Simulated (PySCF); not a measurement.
Ranking problems on computed properties.

Species are written as SMILES; each is one conformer at its optimised geometry, gas phase, non-relativistic unless stated; the electronic structure was computed with PySCF and density fitting.

The conformers computed, where there is a choice (atom-mapped SMILES and torsion angles):
- `[CH3:1][CH2:2][c:3]1[cH:4][cH:5][cH:6][cH:7][cH:8]1`: C1–C2–C3–C4 -89°
- `[CH3:1][C:2]([CH3:3])([CH3:4])[OH:5]`: H–O5–C2–C1 -61°
- `[CH2:1]=[C:2]=[CH:3][CH2:4][Cl:5]`: C2–C3–C4–Cl5 -109°
- `[O:1]=[C:2]([OH:3])[CH2:4][C:5](=[O:6])[OH:7]`: O1–C2–C4–C5 74°, C2–C4–C5–O6 74°, H–O3–C2–O1 -2°, H–O7–C5–C4 177°

**Question.** Rank by smallest rotational constant, highest first (GFN2-xTB).
A. `c1ccsc1Cl` (C4H3ClS)
B. `Cc1ccc(F)cc1` (C7H7F)
C. `CC(C)(C)O` (C4H10O)
D. `CCc1ccccc1` (C8H10)
E. `O` (H2O)
F. `c1(ccccc1)F` (C6H5F)

**Answer.** E (283.666 GHz), C (4.537 GHz), F (1.783 GHz), A (1.394 GHz), D (1.243 GHz), B (1.156 GHz).

**Question.** Rank by HOMO–LUMO gap, lowest first (PBE0/pcSseg-1 at GFN2-xTB geometries).
A. `CCc1ccccc1`
B. `CC(C)(C)Cl`
C. `c1ccccc1F`
D. `Clc1cccs1`
E. `CC(C)(C)O`
F. `C=C=CCCl`

**Answer.** D (6.11 eV), C (6.79 eV), A (6.91 eV), F (7.40 eV), E (8.79 eV), B (9.16 eV).

**Question.** By how much do the two ends of that ranking differ?

**Answer.** By 3.05 eV, between `CC(C)(C)Cl` and `Clc1cccs1`.

**Question.** Rank by dipole moment, highest first (PBE0/pcSseg-1 at GFN2-xTB geometries).
A. `CC(C)(C)O`
B. `CCc1ccccc1`
C. `Cc1ccc(F)cc1`
D. `C=C=CCCl`
E. `O=C(O)CC(=O)O`

**Answer.** D (2.21 D), C (2.00 D), A (1.55 D), E (1.17 D), B (0.40 D).

**Question.** Give the two extremes of that set in atomic units.

**Answer.** `CCc1ccccc1`: 0.16 au; `C=C=CCCl`: 0.87 au.

**Question.** Rank by HOMO energy, highest first (PBE0/pcSseg-1 at GFN2-xTB geometries).
A. `C(Cl)C=C=C`
B. `Cc1ccc(F)cc1`
C. `CC(C)(C)Cl`
D. `c1cccc(F)c1`
E. `O=C(O)CC(=O)O`
F. `CC(C)(C)O`

**Answer.** B (-6.95 eV), D (-7.29 eV), F (-7.66 eV), A (-7.76 eV), C (-8.24 eV), E (-8.37 eV).

**Question.** By how much do the two ends of that ranking differ?

**Answer.** By 1.42 eV, between `Cc1ccc(F)cc1` and `O=C(O)CC(=O)O`.

Timing: 9 timed runs behind this (inputs of 3 to 18 atoms) needed 0.2 to 20 s of wall time each (median 11 s), on one thread of Intel Xeon at 2.3 GHz (where recorded). Some hosts were shared with other jobs, which can slow a run.
